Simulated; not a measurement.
Debugging a short molecular-dynamics run of CH₅NO, SMILES NCO (Python API).

The script reads `ch5no.xyz`:
```text
8

N    -0.60350   -0.18030   -0.69260
C     0.25800    0.35130    0.28990
O     0.60180   -0.74470    1.05830
H    -0.07070   -0.79170   -1.28880
H    -0.90100    0.62590   -1.34190
H    -0.21830    1.11790    0.92680
H     1.18030    0.79720   -0.15950
H    -0.15440   -1.23280    1.15210
```

The script, `md_ch5no.py`:
```python
"""A short Born-Oppenheimer trajectory of CH5NO."""

import dft
import numpy as np

ch5no = dft.Crystal.molecule_from_extxyz("ch5no.xyz")

calculation = (
    ch5no
    .basis(gaussian="6-31G*")
    .functional("PBE0")
    .md("nve", timestep=0.25, steps=20, temperature=500, initial_velocities="maxwell_boltzmann", seed=19)
)
frames = []
calculation.session().plan().execute(on_event=lambda e: frames.append(e["data"]) if e["event"] == "md_step" else None)
print("t (fs)   E_pot (eV)      E_kin (eV)   T (K)   d(0-1) (A)")
for f in frames[::2]:
    xyz = np.array(f["positions_ang"])
    print(f"{f['time_fs']:6.2f} {f['lagrangian_ev']:14.5f} {f['e_kin_ev']:10.5f} {f['temperature_k']:8.1f} {np.linalg.norm(xyz[0] - xyz[1]):9.4f}")
kept = np.array([f["conserved_ev"] for f in frames])
print(f"conserved energy moves by at most {1000 * np.ptp(kept):.3f} meV")
```

```console
$ python md_ch5no.py
Traceback (most recent call last):
  File "md_ch5no.py", line 10, in <module>
    .basis(gaussian="6-31G*")
     ^^^^^
AttributeError: 'Crystal' object has no attribute 'basis'
$ echo $?
1
```

Why does it end like this?

The fault: settings are called on the crystal, without .calculation(). Mended:

```diff
--- before
+++ after
@@ -8,3 +8,3 @@
 calculation = (
-    ch5no
+    ch5no.calculation()
     .basis(gaussian="6-31G*")
```

After the fix:

```console
$ python md_ch5no.py
t (fs)   E_pot (eV)      E_kin (eV)   T (K)   d(0-1) (A)
  0.00    -4649.34464    0.38778    500.0    1.4107
  0.50    -4649.28083    0.32454    418.5    1.4075
  1.00    -4649.27056    0.31418    405.1    1.4050
  1.50    -4649.30917    0.35225    454.2    1.4032
  2.00    -4649.36463    0.40727    525.1    1.4022
  2.50    -4649.40822    0.45076    581.2    1.4019
  3.00    -4649.42992    0.47256    609.3    1.4024
  3.50    -4649.43304    0.47578    613.5    1.4036
  4.00    -4649.42302    0.46579    600.6    1.4054
  4.50    -4649.40218    0.44496    573.7    1.4077
  5.00    -4649.37244    0.41534    535.5    1.4103
conserved energy moves by at most 1.216 meV
```

Caveats:
- Total energies depend on the basis set; only differences at equal settings carry meaning.
- The trajectory is only some femtoseconds long, so its temperature is not equilibrated; where the script doesn't relax first, it starts from a rough generated geometry.
- The temperature counts the internal degrees of freedom alone.
- Hardware and time: 33 s on 1 thread of Arm Neoverse V1, with other jobs on the host, peak memory 0.17 GiB.

(Lines on the test bed's own set-up are left out of the output.)
